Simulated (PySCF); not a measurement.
Someone meant to run CASSCF(3,4)/6-31G run with PySCF on C$_{2}$H$_{6}$OS, charge -1, doublet, at the geometry of the source list (a state made from the parent by changing its charge; the spin is typed, not shown lowest) (a gas-phase anion, which may not be bound at this level).

PySCF was given this input:
```python
from pyscf import gto, scf, mcscf
import numpy

mol = gto.Mole()
mol.atom = '''
    C    -1.28840000    0.15050000   -0.46810000
    S    -0.07470000   -1.06110000    0.22790000
    C     1.37190000    0.08840000    0.10840000
    O    -0.38500000   -1.16370000    1.65270000
    H    -2.26630000   -0.31910000   -0.44850000
    H    -1.00550000    0.37880000   -1.48890000
    H    -1.30080000    1.04440000    0.14530000
    H     1.15880000    0.99750000    0.65890000
    H     2.22580000   -0.41520000    0.54970000
    H     1.56420000    0.29940000   -0.93740000
'''
mol.basis = '6-31g'
mol.charge = -1
mol.spin = 1
mol.verbose = 4
mol.build()

mf = scf.ROHF(mol)
mf.kernel()
mc = mcscf.CASSCF(mf, 4, 4)
mc.fix_spin_(ss=0.75)
mc.kernel()
occ = numpy.linalg.eigvalsh(mc.fcisolver.make_rdm1(mc.ci, mc.ncas, mc.nelecas))[::-1]
ss = mc.fcisolver.spin_square(mc.ci, mc.ncas, mc.nelecas)[0]
print('natural occupations', occ.round(4), ' <S^2>', round(ss, 4))
```

It wrote (shortened):

```
num. doubly occ = 21  num. singly occ = 1
Set gradient conv threshold to 3.16228e-05
init E= -552.151601606547
  HOMO = 0.110041855578086  LUMO = 0.117802870744992  gap/eV = 0.21119
cycle= 1 E= -551.081032598073  delta_E= 1.07  |g|= 0.661  |ddm|=    5
  HOMO = 0.29552283906497  LUMO = 0.373799094863715  gap/eV = 2.13001
cycle= 2 E= -551.132367970259  delta_E= -0.0513  |g|= 0.54  |ddm|= 1.55
  HOMO = 0.285837396496542  LUMO = 0.395539167978471  gap/eV = 2.98514
cycle= 3 E= -551.194774485864  delta_E= -0.0624  |g|= 0.0502  |ddm|= 0.736
  HOMO = 0.281127108727633  LUMO = 0.399172819945767  gap/eV = 3.21219
cycle= 4 E= -551.196318988982  delta_E= -0.00154  |g|= 0.0144  |ddm|= 0.288
  HOMO = 0.283966873576458  LUMO = 0.401101674579184  gap/eV = 3.18740
cycle= 5 E= -551.196441415847  delta_E= -0.000122  |g|= 0.00521  |ddm|= 0.0467
  HOMO = 0.283186323158941  LUMO = 0.400851086808045  gap/eV = 3.20182
cycle= 6 E= -551.196466630142  delta_E= -2.52e-05  |g|= 0.00126  |ddm|= 0.0447
  HOMO = 0.283228297720747  LUMO = 0.401028208044537  gap/eV = 3.20550
cycle= 7 E= -551.196468011638  delta_E= -1.38e-06  |g|= 0.000308  |ddm|= 0.00939
  HOMO = 0.283325536858011  LUMO = 0.401020387089589  gap/eV = 3.20264
cycle= 8 E= -551.196468106723  delta_E= -9.51e-08  |g|= 0.000103  |ddm|= 0.00258
  HOMO = 0.283316061674851  LUMO = 0.401018777102374  gap/eV = 3.20285
cycle= 9 E= -551.196468154958  delta_E= -4.82e-08  |g|= 7.83e-05  |ddm|= 0.00261
  HOMO = 0.283315468604459  LUMO = 0.401019360026832  gap/eV = 3.20289
cycle= 10 E= -551.196468181714  delta_E= -2.68e-08  |g|= 6.17e-05  |ddm|= 0.00173
  HOMO = 0.283318265781845  LUMO = 0.401018728424606  gap/eV = 3.20279
cycle= 11 E= -551.196468236741  delta_E= -5.5e-08  |g|= 5.57e-05  |ddm|= 0.00447
  HOMO = 0.283316083886879  LUMO = 0.401018345506473  gap/eV = 3.20284
cycle= 12 E= -551.196468278933  delta_E= -4.22e-08  |g|= 3.76e-05  |ddm|= 0.00494
  HOMO = 0.283315787689854  LUMO = 0.401018502119019  gap/eV = 3.20285
cycle= 13 E= -551.196468296498  delta_E= -1.76e-08  |g|= 2.7e-05  |ddm|= 0.00314
  HOMO = 0.283316271971298  LUMO = 0.401019178108418  gap/eV = 3.20286
cycle= 14 E= -551.19646830815  delta_E= -1.17e-08  |g|= 1.16e-05  |ddm|= 0.00379
  HOMO = 0.283315004817529  LUMO = 0.40101859981357  gap/eV = 3.20288
cycle= 15 E= -551.196468309789  delta_E= -1.64e-09  |g|= 3.69e-06  |ddm|= 0.00161
  HOMO = 0.283315673878516  LUMO = 0.401018978259525  gap/eV = 3.20287
cycle= 16 E= -551.19646830986  delta_E= -7.13e-11  |g|= 1.64e-06  |ddm|= 0.00025
  HOMO = 0.283315543211024  LUMO = 0.401018836561035  gap/eV = 3.20287
Extra cycle  E= -551.196468309864  delta_E= -4.09e-12  |g|= 9.07e-07  |ddm|= 1.69e-05
converged SCF energy = -551.196468309864
Traceback (most recent call last):
  File "input.py", line 27, in <module>
  File "site-packages/pyscf/mcscf/mc1step.py", line 870, in kernel
  File "site-packages/pyscf/mcscf/casci.py", line 875, in check_sanity
  File "site-packages/pyscf/mcscf/casci.py", line 825, in ncore
AssertionError
```

Problem. Diagnose this run.

Solution. The active electrons leave an odd number for the core. The run stops with an error: `AssertionError`. Mend: 3 active electrons.
```diff
 mf.kernel()
-mc = mcscf.CASSCF(mf, 4, 4)
+mc = mcscf.CASSCF(mf, 4, 3)
 mc.fix_spin_(ss=0.75)
```
The mended run converges to -551.21682 Eh.
